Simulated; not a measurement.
Born–Oppenheimer molecular dynamics of CH6AlN (9 atoms, charge 0, multiplicity 1). It goes on from the last frame of an earlier run, with new velocities.

Theory: RKS PBE0-D4/def2-SVP.

| Quantity | Value |
| --- | --- |
| ensemble | NVE (Milne-controlled integrator) |
| time step | 2 fs |
| steps asked | 40 |
| starting velocities drawn for | 400 K |
| seed | 587543 |

First frame:

```xyz
9
Properties=species:S:1:pos:R:3
C -0.801 1.028 -0.905
Al 0.450 -0.403 -0.384
N 0.794 -0.776 1.348
H -0.925 0.799 -1.942
H -0.242 1.987 -0.865
H -1.736 1.254 -0.362
H 1.286 -1.195 -1.358
H 1.633 -1.333 1.451
H 0.570 -0.391 2.257
```

(1) What does the run give?

(2) What happens to the structure?

(3) How do temperature and energy run in time?

## Answers

(1) All steps were run.

| Quantity | Value |
| --- | --- |
| steps done | 40 |
| time covered | 80 fs |
| mean temperature over the second half | 398 K |
| spread of the potential energy over the second half | 5.8 meV per atom |
| mean potential energy of the second half above the start | 4.3 meV per atom |

The conserved energy wandered by up to 18.0 meV per atom (net 5.5 meV per atom), which is poor conservation. A step of 2 fs is long for free X–H stretches (periods near 10 fs) and can bias their spread and the temperature. A run of 0.08 ps of so small a system gives no equilibrium averages.

(2) The same pairs are bonded in the first frame and the last. Pairs count as bonded within 1.25 times the sum of covalent radii (0.12 Å more for H–H). Another seed would give other details.

(3) 
| time (fs) | T (K) | potential energy less start (eV) | conserved less start (meV/atom) |
| --- | --- | --- | --- |
| 0 | 400 | 0.000 | 0.00 |
| 2 | 354 | 0.062 | 2.27 |
| 4 | 416 | 0.016 | 3.41 |
| 6 | 328 | 0.062 | -0.43 |
| 8 | 325 | 0.065 | -0.34 |
| 10 | 404 | 0.020 | 2.61 |
| 12 | 336 | 0.068 | 1.21 |
| 14 | 304 | 0.106 | 2.16 |
| 16 | 277 | 0.148 | 4.09 |
| 18 | 372 | 0.068 | 4.68 |
| 20 | 445 | -0.050 | -1.01 |
| 22 | 408 | 0.050 | 6.37 |
| 24 | 512 | 0.047 | 16.46 |
| 26 | 362 | 0.036 | 0.17 |
| 28 | 402 | 0.014 | 1.73 |
| 30 | 462 | -0.072 | -1.79 |
| 32 | 441 | 0.076 | 12.55 |
| 34 | 563 | 0.015 | 18.04 |
| 36 | 407 | -0.010 | -0.44 |
| 38 | 473 | -0.039 | 3.00 |
| 40 | 419 | -0.018 | -0.12 |
| 42 | 387 | 0.072 | 6.65 |
| 44 | 417 | 0.025 | 4.51 |
| 46 | 299 | 0.071 | -2.25 |
| 48 | 359 | 0.072 | 3.79 |
| 50 | 355 | 0.102 | 6.84 |
| 52 | 355 | 0.079 | 4.22 |
| 54 | 443 | -0.049 | -1.16 |
| 56 | 461 | -0.042 | 1.46 |
| 58 | 508 | -0.004 | 10.37 |
| 60 | 448 | -0.016 | 3.08 |
| 62 | 425 | 0.050 | 8.07 |
| 64 | 552 | 0.010 | 16.40 |
| 66 | 459 | 0.010 | 7.03 |
| 68 | 303 | 0.112 | 2.68 |
| 70 | 247 | 0.135 | -0.35 |
| 72 | 330 | 0.108 | 5.00 |
| 74 | 323 | 0.073 | 0.35 |
| 76 | 382 | 0.039 | 2.53 |
| 78 | 411 | 0.003 | 1.45 |
| 80 | 465 | -0.010 | 5.47 |

Run time: 89 s on 1 thread of Arm Neoverse V1 (shared host), peak memory 0.13 GiB.
